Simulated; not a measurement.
**Molecular dynamics of H4OSi**

Input:

```yaml
crystal:
  periodic: [false, false, false]
  atoms:
    - { symbol: Si, position_ang: [0.16572, 0.03486, -0.340568] }
    - { symbol: O, position_ang: [0.683822, 0.20481, 1.498763] }
    - { symbol: H, position_ang: [0.562974, -0.637994, 1.969145] }
    - { symbol: H, position_ang: [1.529892, -0.007066, 0.554885] }
    - { symbol: H, position_ang: [-0.710676, 1.231247, -0.551852] }
    - { symbol: H, position_ang: [-0.811234, -1.107257, -0.311772] }
basis:
  gaussian: { orbitals: "6-31G*" }
hamiltonian:
  xc: pbe0
  dispersion: d4
md:
  timestep: 0.5
  n_steps: 200
  ensemble: nve
  temperature: 100.0
  initial_velocities: maxwell_boltzmann
  seed: 3833
```

Launched with:

```bash
$ dft run input.yaml --threads 1 --pin off --max-ram 2048MiB --backend cpu --events-out ev --progress --plain --runs-dir out
```

It starts at the highest image of a converged band. Of that band: Beside the main top the profile has a ripple of under 15 meV (maxima at images 1, 4), which may be a very shallow well or noise. Neighbouring images differ by up to 2.1 eV, so the band resolves the path poorly. A vibrational analysis at the climbing image gives one clearly imaginary mode, 1502i cm⁻¹: a first-order saddle point.

Output, in part (step lines, the closing report, with atoms numbered from 0):

```
md step     0: t =     0.00 fs  T =   100.0 K  F+E_penalty+E_count = -9980.83611292 eV  E_kin = 0.051704 eV  conserved = -9980.78440892 eV  (23 SCF iters)
md step     1: t =     0.50 fs  T =    97.8 K  F+E_penalty+E_count = -9980.83494364 eV  E_kin = 0.050552 eV  conserved = -9980.78439157 eV  (21 SCF iters)
md step     2: t =     1.00 fs  T =    91.8 K  F+E_penalty+E_count = -9980.83183115 eV  E_kin = 0.047486 eV  conserved = -9980.78434497 eV  (22 SCF iters)
md step     3: t =     1.50 fs  T =    83.6 K  F+E_penalty+E_count = -9980.82750231 eV  E_kin = 0.043215 eV  conserved = -9980.78428707 eV  (21 SCF iters)
md step     4: t =     2.00 fs  T =    74.7 K  F+E_penalty+E_count = -9980.82285847 eV  E_kin = 0.038618 eV  conserved = -9980.78424031 eV  (21 SCF iters)
md step     5: t =     2.50 fs  T =    66.6 K  F+E_penalty+E_count = -9980.81863066 eV  E_kin = 0.034411 eV  conserved = -9980.78421990 eV  (22 SCF iters)
md step     6: t =     3.00 fs  T =    59.8 K  F+E_penalty+E_count = -9980.81514623 eV  E_kin = 0.030920 eV  conserved = -9980.78422593 eV  (21 SCF iters)
md step     7: t =     3.50 fs  T =    54.3 K  F+E_penalty+E_count = -9980.81232502 eV  E_kin = 0.028080 eV  conserved = -9980.78424486 eV  (21 SCF iters)
[... lines left out ...]
Total energy: -9981.16430458 eV, -366.8010227172 hartree
Atom 0 at     0.065842     0.037336    -0.657731 Å, force    -0.818122    -0.073751     0.556806 eV/Å
Atom 1 at     0.873384     0.147346     1.909973 Å, force    -0.850599    -1.036098     1.314696 eV/Å
Atom 2 at     0.821908    -0.152182     2.860421 Å, force    -0.230908     0.223602    -1.487283 eV/Å
Atom 3 at     1.629250     0.714644     1.915396 Å, force     0.918609     0.729397    -0.295903 eV/Å
Atom 4 at    -1.133538     0.887166    -0.165758 Å, force     0.422866     0.175992    -0.118931 eV/Å
Atom 5 at    -0.972577    -1.127627    -0.639571 Å, force     0.558153    -0.019143     0.030616 eV/Å
Dipole moment:     0.297938     0.092394     0.631697 e Å
```

The steps, from the saved trajectory:

```tsv
time (fs)	T (K)	potential energy less start (eV)	conserved less start (meV/atom)
0	100	0.000	0.00
3	60	0.021	0.03
6	36	0.033	0.03
9	37	0.032	0.01
12	43	0.030	0.05
15	185	-0.043	0.06
18	577	-0.247	0.00
21	975	-0.452	0.15
24	1450	-0.700	-0.26
27	1485	-0.716	-0.02
30	1608	-0.779	0.11
33	1518	-0.735	-0.23
36	1303	-0.622	0.00
39	1254	-0.595	0.24
42	1288	-0.615	-0.20
45	1131	-0.533	-0.03
48	1112	-0.522	0.23
51	1091	-0.513	-0.17
54	945	-0.437	-0.03
57	910	-0.417	0.21
60	911	-0.420	-0.18
63	711	-0.316	-0.06
66	448	-0.178	0.29
69	528	-0.222	-0.08
72	644	-0.282	-0.11
75	675	-0.296	0.18
78	756	-0.340	-0.08
81	744	-0.334	-0.12
84	699	-0.309	0.16
87	712	-0.317	-0.04
90	744	-0.334	-0.16
93	679	-0.299	0.07
96	626	-0.272	-0.03
99	695	-0.309	-0.17
```

The run went to its last step. The conserved energy stayed within 0.42 meV per atom of its start (net change -0.21 meV per atom), so the integration is sound. The kinetic energy rose, since the run started high on the potential surface and went downhill. It ends in pieces (H2O + H2Si), so much of that is their flight and rotation, not heat. A run of 0.1 ps of so small a system gives no equilibrium averages. The orbitals stay closed-shell, which can raise the energy where a bond breaks towards radicals; this wasn't checked here.

Between its relaxed ends the band would form O2–H4 and break Si1–H4. These pairs go: O2–H4 1.29 → 0.95 Å, Si1–H4 1.63 → 3.09 Å. In the last frame they stand as after the step (other bonds may differ from the relaxed reactants and products). Also parted: Si1–O2 1.92 → 2.69 Å. It ends as H2O + H2Si. Pairs count as bonded within 1.25 times the sum of covalent radii (0.12 Å more for H–H).

Last frame:

```xyz
6
Properties=species:S:1:pos:R:3
Si 0.066 0.037 -0.658
O 0.873 0.147 1.910
H 0.822 -0.152 2.860
H 1.629 0.715 1.915
H -1.133 0.887 -0.166
H -0.973 -1.128 -0.640
```

Run time: 3.9 min on 1 thread of Intel(R) Xeon(R) Platinum 8259CL CPU @ 2.50GHz (Skylake/Cascade Lake), with other jobs on the host, peak memory 0.1 GiB.
